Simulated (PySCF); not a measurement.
Gas-phase reaction: 3 C₃H₄ (allene) ⇌ 2 C₄H₆ (cyclic) + C

Method: PySCF energies plus ideal-gas RRHO corrections (1 bar). The comparison is the NASA 1993 polynomial table, which mixes measured and estimated data. † marks an energy on the PBE0/def2-TZVP geometry and frequencies; other levels use their own. MP2 and CCSD(T) freeze the core. 6-31G* has spherical d functions here. Open shells (unrestricted): C (multiplicity 3); the rest are closed-shell singlets. Spin-orbit splitting is ignored; it lowers the true energy and changes the entropy of C. B3LYP is the form with VWN-RPA correlation. MP2 isn't extrapolated to the basis-set limit. CCSD(T) isn't extrapolated to the basis-set limit. The table's entry may be an old estimate for C₄H₆ (cyclic) (not checked at source).

```json
[
 {"level": "table", "ΔH°(298 K), kJ": "457.3"},
 {"level": "B3LYP/6-31G*", "ΔH°(298 K), kJ": "[?]"},
 {"level": "B3LYP/def2-TZVP†", "ΔH°(298 K), kJ": "535.8"},
 {"level": "BLYP/def2-TZVP†", "ΔH°(298 K), kJ": "584.1"},
 {"level": "CCSD(T)/def2-TZVPP†", "ΔH°(298 K), kJ": "448.2"},
 {"level": "HF/6-31G*", "ΔH°(298 K), kJ": "[?]"},
 {"level": "M06-2X/def2-TZVP†", "ΔH°(298 K), kJ": "488.1"},
 {"level": "MP2/def2-TZVPP†", "ΔH°(298 K), kJ": "445.3"},
 {"level": "PBE0/def2-QZVP†", "ΔH°(298 K), kJ": "[?]"},
 {"level": "PBE0/def2-TZVP", "ΔH°(298 K), kJ": "[?]"},
 {"level": "r2SCAN/def2-TZVP†", "ΔH°(298 K), kJ": "502.0"}
]
```

Question: Complete the blanks.

Answer: 
- B3LYP/6-31G*, ΔH°(298 K), kJ: 485.3
- HF/6-31G*, ΔH°(298 K), kJ: 286.9
- PBE0/def2-QZVP†, ΔH°(298 K), kJ: 471.1
- PBE0/def2-TZVP, ΔH°(298 K), kJ: 470.3
